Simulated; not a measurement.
**Swapping OH for F on C: the atomisation energy**

On one C centre that keeps Cl, n of the OH ligands are replaced by F. The atomisation energy (no zero-point term) y in kJ/mol at CCSD(T)/CBS estimate. Shapes, held fixed at every level: PBE0-D4/def2-TZVP. Flexible molecules stand in one conformer, not always the lowest. Programs: an electronic-structure code.

```
molecule  n  y (kJ/mol)
 CH3ClO3  0        2995
CH2ClFO2  1           ?
 CHClF2O  2        2205
   CClF3  3        1812
```

Task: Fit y = c + s·n to the known rows and predict CH2ClFO2.

Result: 
1. Means of the 3 rows: n = 1.66667, y = 2337.3.
2. Σ(Δn)² = 4.6667, Σ(Δn·Δy) = -1840.7, so the slope is -1840.7/4.6667 = -394.43.
3. Intercept: 2337.3 − (-394.43) × 1.66667 = 2994.7. The largest residual of the fit is 0.8.
4. CH2ClFO2: 2994.7 + (-394.43) × 1 = 2600 kJ/mol.

The run gave 2596 kJ/mol, so the prediction is off by +4 kJ/mol, more than the scatter of the fit. The steps are nearly additive. The slope is the difference between a C–F and a C–OH bond with the ligands’ own bonds. Other levels give for CH2ClFO2: PBE-D4/def2-TZVPP 2712; B2PLYP/def2-TZVPP 2548; MP2/def2-SVP 2518 kJ/mol. The CBS estimate extrapolates MP2 from def2-TZVPP and def2-QZVPP and adds CCSD(T) − MP2 in the triple-zeta set, cores frozen.

Cost: 12 of the runs behind this (inputs of 5 to 8 atoms) needed 1 to 6.5 s of wall time each (median 3.3 s), on 2 threads of Arm Neoverse V1 (where recorded). Among them: PBE-D4/def2-TZVPP single point (4 runs), 1.4 to 3.3 s each; CCSD(T)/def2-SVP single point (4 runs), 1 to 5.5 s each. Each time covers all that its run computed. Some hosts were shared, so the times are rough. The program was a development build.
